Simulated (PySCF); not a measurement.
# Telling isomers of C₁₄H₁₀ apart by NMR

[PySCF 2.14.0 with density-fitted response routines: B3LYP/pcJ-1 coupling constants (spin–dipole term left out of most H,H and C,H couplings); geometry: PBE0-D3(BJ)/def2-SVP; σ from GIAO-PBE0/pcSseg-1; no solvent model; a single conformation; averaged over atoms made equivalent by symmetry, fast rotation or ring inversion; relativity neglected]

Scale: 1H (σref 31.27) and 13C (σref 184.41) vs TMS (reference shieldings calculated alike). Multiplet labels drop J under 1 Hz and among equivalent protons, and merge close values. Unscaled 3J(H,H) run several per cent high. Shifts are as computed. Against solution values, carbons near 30 ppm lie about +2 ppm off and those near 130 ppm about +5 ppm (rms about the fit 1.9 ppm; single classes can miss by 10 ppm). Of 1328 compounds with measured shifts, 309 miss one by over three times the rms of a fit or turn the order of signals round; such compounds aren't used in these exercises. Signals without a measured value on file couldn't be tested in this way; 1H shifts scatter by 0.2 ppm about their fit, and single ones miss by 0.5 ppm.

(1) Tabulate the signals of `C(#Cc1ccccc1)c1ccccc1`, `c1ccc2c(c1)ccc1ccccc12`, `c1ccc2cc3ccccc3cc2c1` and their relative energies.

(2) What is the quickest way to tell C(#Cc1ccccc1)c1ccccc1 from c1ccc2c(c1)ccc1ccccc12?

(3) What is the quickest way to tell c1ccc2c(c1)ccc1ccccc12 from c1ccc2cc3ccccc3cc2c1?

(4) What is the quickest way to tell C(#Cc1ccccc1)c1ccccc1 from c1ccc2cc3ccccc3cc2c1?

Results:

(1) 
| SMILES | carbon types | δC | δH | E rel. (kcal/mol) |
| --- | --- | --- | --- | --- |
| C(#Cc1ccccc1)c1ccccc1 | 4×C 10×CH | 138.6, 133.6, 133.4, 128.6, 99.2 | 7.68 (m, 4H), 7.47 (m, 4H), 7.40 (m, 2H) | 52.0 |
| c1ccc2c(c1)ccc1ccccc12 | 4×C 10×CH | 135.4, 134.1, 133.6, 132.7, 131.9, 131.7, 127.5 | 8.96 (m, 2H), 7.99 (m, 2H), 7.86 (m, 2H), 7.85 (s, 2H), 7.79 (m, 2H) | 0.0 |
| c1ccc2cc3ccccc3cc2c1 | 4×C 10×CH | 134.8, 134.4, 131.9, 131.1 | 8.55 (m, 2H), 8.19 (m, 4H), 7.70 (m, 4H) | 5.6 |

Energies are electronic energies at PBE0/pcSseg-1 on these geometries, without zero-point or thermal terms, each for the one conformer computed, which needn't be the lowest.

(2) Count the carbon signals: 5 against 7. The first has an alkyne carbon (C) at 99.2 ppm, the second a ring-fusion aromatic carbon (C) at 135.4 ppm. Their most deshielded carbons lie at 138.6 and 135.4 ppm. In the proton spectra the most deshielded non-exchanging signals are 7.68 (m, 4H) and 8.96 (m, 2H).

(3) Count the carbon signals: 7 against 4. The first has an aromatic CH at 127.5 ppm, the second an aromatic CH at 131.1 ppm. Their most deshielded carbons lie at 135.4 and 134.8 ppm. In the proton spectra the most deshielded non-exchanging signals are 8.96 (m, 2H) and 8.55 (m, 2H).

(4) Count the carbon signals: 5 against 4. The first has an alkyne carbon (C) at 99.2 ppm, the second a ring-fusion aromatic carbon (C) at 134.8 ppm. Their most deshielded carbons lie at 138.6 and 134.8 ppm. In the proton spectra the most deshielded non-exchanging signals are 7.68 (m, 4H) and 8.55 (m, 2H).

Wall-clock times with 24 atoms in the input: PBE0/pcSseg-1 NMR shielding (3 runs), 42 to 79 s each; B3LYP/pcJ-1 indirect spin-spin coupling (3 runs), 94 s to 2.7 min each. They ran on 2 threads of various Intel Xeon processors. This isn't a like-for-like benchmark. The hosts were shared with other jobs.
